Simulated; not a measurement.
**What a trial cell of RuRh relaxes into**

Method: DFT PBE, scalar-relativistic, plane waves, PAW. Cutoff 420 eV, Γ-centred k mesh, Gaussian smearing, no spin polarisation in the final step.

The start puts RuRh on the CrB structure type (Cmcm, No. 63), with Ru in place of Cr, Rh in place of B, at a guessed volume.

```
CELL_PARAMETERS angstrom
1.72933 -4.56286 0.00000
1.72933 4.56286 0.00000
0.00000 0.00000 3.43529
ATOMIC_POSITIONS crystal
Ru 0.85400 0.14600 0.75000
Ru 0.14600 0.85400 0.25000
Rh 0.55000 0.45000 0.75000
Rh 0.45000 0.55000 0.25000
```

Cell and atoms relax at zero pressure; the relaxation can't lower the symmetry of the start. After a coarse first stage the cell is made exact in the group found at 0.06 Å.

The zero of energy is the elements' standard structures at the same level; no fitted shifts are applied.

(1) Describe the relaxed structure.

(2) What are its volume, energy, density and gap?

## Answers

(1) It keeps Cmcm (No. 63), but not the shape of the type it started on. Conventional cell: a = 2.673 Å, b = 10.062 Å, c = 4.190 Å. Ru is coordinated by 7 Rh at 2.56–2.81 Å, 2 Ru at 2.67 Å and 4 Ru at 2.93 Å; around Rh lie 4 Rh at 2.55–2.67 Å and 7 Ru at 2.56–2.81 Å.

Space group Cmcm (No. 63). a = 2.673 Å, b = 10.062 Å, c = 4.190 Å, α = 90.00°, β = 90.00°, γ = 90.00°
```csv
atom,site,symmetry,x,y,z
Ru,4c,m2m,0.5000,0.6730,0.7500
Rh,4c,m2m,0.5000,0.9276,0.7500
```

(2) The volume per atom is 14.09 Å³ and the density is 12.02 g/cm³. The energy over the elements is 0.15 eV/atom and the gap on the 18×18×12 mesh is 0 eV (a metal).

The final run used a 18×18×12 mesh on its 4-atom cell and 0.10 eV smearing. The k mesh leaves about 4 meV/atom of noise in metals. Symmetry constrained the relaxation, so the result can be a saddle point. The steps took roughly 7 core-minutes in all.